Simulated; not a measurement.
Diamond, treated with HSE06 (plane waves, PAW).

An unreconstructed slab of the (111) face, with its geometry from r²SCAN, is cut so that each outermost atom keeps one bond and has three broken ones. This is not the usual cleavage face, which breaks only one bond per surface atom, and its energy is much higher. No magnetic order was tried on the dangling bonds. The slab has 12 atoms, two equal faces of 5.489 Å² each and an energy of -3001.1327 eV. A bulk cell of 6 atoms with the same orientation and in-plane k mesh has -1505.3113 eV. Energies are extrapolated to zero smearing.

Numerical settings: plane-wave cutoff 500 eV, 12×12×1 k mesh (along the axes of the cell as run), gaussian smearing 0.02 eV, scalar-relativistic PAW data made under PBE.

Worked out for this three-broken-bond termination: γ = (E_slab − N E_bulk per atom)/2A = [-3001.1327 − 12 × (-1505.3113/6)]/(2 × 5.489) = 0.8644 eV/Å². With 16.022 J/m² per eV/Å² this is 13.85 J/m², or 4.74 eV per surface cell and face.

Note: the run warned that its exchange threshold was loose for the stress.

The program is a first-principles code.
